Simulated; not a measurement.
Relaxation of [methane]+ (multiplicity 4; pre-relaxed with frozen-core CCSD(T)/6-31G*). Method: frozen-core full CI/6-31G*, unrestricted.

Input:
```yaml
crystal:
  periodic: [false, false, false]
  atoms:
    - { symbol: C, position_ang: [0.740907, 0.32848, 0.411719] }
    - { symbol: H, position_ang: [-2.081429, -0.24889, -1.497649] }
    - { symbol: H, position_ang: [-0.134245, 0.089031, -0.338175] }
    - { symbol: H, position_ang: [-0.240139, -0.01168, 0.962254] }
    - { symbol: H, position_ang: [1.714807, -0.15694, 0.461951] }
basis:
  gaussian: { orbitals: "6-31G*" }
correlation:
  method: fci
scf:
  omitted_lower_state_checks: [cluster_reference, increment]
total_charge: 1
magnetization:
  spin_polarized: true
  initial_magnetization: 3
relax:
  f_tol: 0.004
  max_steps: 150
  escape_saddle: false
```

Output:

```
[...]
these checks for a lower state are left out or cut short: cluster_reference, increment
integrals: 0.00 GiB planned
458 factors; integrals over basis functions are off by at most 3.3e-8 eV
mean field: 0.05 GiB planned
mean field evaluation 1: about -1076.4745 eV, gradient 1.2e1 eV
mean field evaluation 2: about -1076.4741 eV, gradient 1.2e1 eV
mean field evaluation 4: about -1077.4486 eV, gradient 1.2e0 eV
mean field evaluation 8: about -1077.4689 eV, gradient 4.7e-3 eV
mean field -1077.46888349 eV, -39.5962511336 hartree, gradient 6.2e-6 eV, S^2 3.757740; 0 other end points of the search recorded, 0 dependent functions left out
1 core orbitals not correlated
reference -1077.37747948 eV, -39.5928920982 hartree; 5, 2 occupied and 17, 20 virtual orbitals, 458 factors
configuration interaction: 3.69 GiB planned
state -1080.43812469 eV, -39.7053687351 hartree
the calculation of the forces begins
mean field evaluation 16: about -1077.3775 eV, gradient 4.1e-1 eV
relax step   1: F+E_penalty+E_count = -1080.43812469 eV  Δ(F+E_penalty+E_count) = +0.000e0 eV  max|allowed force component| = 1.102e-2 eV/Å  Δτ_max = 0.0000 Å  (32 SCF iters, accepted)
these checks for a lower state are left out or cut short: starts, cluster_reference, orbital_swaps, neighbouring_geometries, increment
integrals: 0.00 GiB planned
458 factors; integrals over basis functions are off by at most 3.3e-8 eV
mean field: 0.05 GiB planned
mean field -1077.46854842 eV, -39.5962388199 hartree, gradient 2.9e-6 eV, S^2 3.757742; 0 other end points of the search recorded, 0 dependent functions left out
1 core orbitals not correlated
reference -1077.37716556 eV, -39.5928805619 hartree; 5, 2 occupied and 17, 20 virtual orbitals, 458 factors
configuration interaction: 3.69 GiB planned
state -1080.43813071 eV, -39.7053689562 hartree
the calculation of the forces begins
relax step   2: F+E_penalty+E_count = -1080.43813071 eV  Δ(F+E_penalty+E_count) = -6.019e-6 eV  max|allowed force component| = 4.014e-3 eV/Å  Δτ_max = 0.0003 Å  (19 SCF iters, accepted)
these checks for a lower state are left out or cut short: starts, cluster_reference, orbital_swaps, neighbouring_geometries, increment
integrals: 0.00 GiB planned
458 factors; integrals over basis functions are off by at most 3.3e-8 eV
mean field: 0.05 GiB planned
mean field evaluation 32: about -1077.4684 eV, gradient 9.6e-3 eV
mean field -1077.46838253 eV, -39.5962327237 hartree, gradient 2.3e-6 eV, S^2 3.757740; 0 other end points of the search recorded, 0 dependent functions left out
1 core orbitals not correlated
reference -1077.37702686 eV, -39.5928754649 hartree; 5, 2 occupied and 17, 20 virtual orbitals, 458 factors
configuration interaction: 3.69 GiB planned
state -1080.43813166 eV, -39.7053689913 hartree
the calculation of the forces begins
relax step   3: F+E_penalty+E_count = -1080.43813166 eV  Δ(F+E_penalty+E_count) = -9.537e-7 eV  max|allowed force component| = 3.212e-4 eV/Å  Δτ_max = 0.0003 Å  (19 SCF iters, accepted)
these checks for a lower state are left out or cut short: cluster_reference, increment
integrals: 0.00 GiB planned
458 factors; integrals over basis functions are off by at most 3.3e-8 eV
mean field: 0.05 GiB planned
mean field -1077.46838253 eV, -39.5962327237 hartree, gradient 2.3e-6 eV, S^2 3.757740; 1 other end points of the search recorded, 0 dependent functions left out
1 core orbitals not correlated
reference -1077.37702686 eV, -39.5928754649 hartree; 5, 2 occupied and 17, 20 virtual orbitals, 458 factors
configuration interaction: 3.69 GiB planned
state -1080.43813166 eV, -39.7053689913 hartree
the calculation of the forces begins
Total energy: -1080.43813166 eV, -39.7053689913 hartree
Atom 0 at     0.741147     0.328731     0.411810 Å, force    -0.000217     0.000321    -0.000110 eV/Å
Atom 1 at    -2.081629    -0.249007    -1.498215 Å, force    -0.000071    -0.000022    -0.000170 eV/Å
Atom 2 at    -0.134695     0.089066    -0.337944 Å, force     0.000197    -0.000047     0.000199 eV/Å
Atom 3 at    -0.240142    -0.011622     0.962710 Å, force     0.000266    -0.000068     0.000133 eV/Å
Atom 4 at     1.715219    -0.157167     0.461739 Å, force    -0.000175    -0.000185    -0.000051 eV/Å
Dipole moment:    -0.075809    -0.169044     0.118175 e Å
Checks for a lower state left out: cluster_reference, increment
```

Vibrations at the relaxed geometry, end of the output:

```
reference -1077.37712830 eV, -39.5928791928 hartree; 5, 2 occupied and 17, 20 virtual orbitals, 458 factors
configuration interaction: 3.69 GiB planned
state -1080.43812721 eV, -39.7053688278 hartree
the calculation of the forces begins
Total energy: -1080.43813166 eV, -39.7053689913 hartree
Atom 0 at     0.741147     0.328731     0.411810 Å, force    -0.000217     0.000320    -0.000110 eV/Å
Atom 1 at    -2.081629    -0.249007    -1.498215 Å, force    -0.000071    -0.000022    -0.000170 eV/Å
Atom 2 at    -0.134695     0.089066    -0.337944 Å, force     0.000198    -0.000047     0.000199 eV/Å
Atom 3 at    -0.240142    -0.011622     0.962710 Å, force     0.000267    -0.000067     0.000132 eV/Å
Atom 4 at     1.715219    -0.157167     0.461739 Å, force    -0.000177    -0.000184    -0.000052 eV/Å
Dipole moment:    -0.075809    -0.169044     0.118175 e Å
Vibrations: 126.65 170.98 234.70 780.50 830.17 1193.23 2208.64 2592.79 3277.96 cm⁻¹, zero-point energy 0.707678 eV
Checks for a lower state left out: cluster_reference, increment
```

Outcome: it ends as a complex of CH3 + H (closest contact H2···H3 2.3 Å, total charge +1); minimum. Full CI is exact only within this basis and frozen core, and gives the lowest state of the symmetry of its starting determinant. Which piece holds the charge and spin is not read from the run. At this level the state lies 118.1 kcal/mol above the end found at multiplicity 2. Bonds are judged by distance (1.2 times the sum of covalent radii, 1.32 for bridging hydrogen, 1.5 where pieces are held stiffly; atoms across a flat four-ring of two O, N, S or halogen bridges, and doubly bridged s-block atoms, are not joined). Atom labels in these lines count from 1, the log counts from 0.
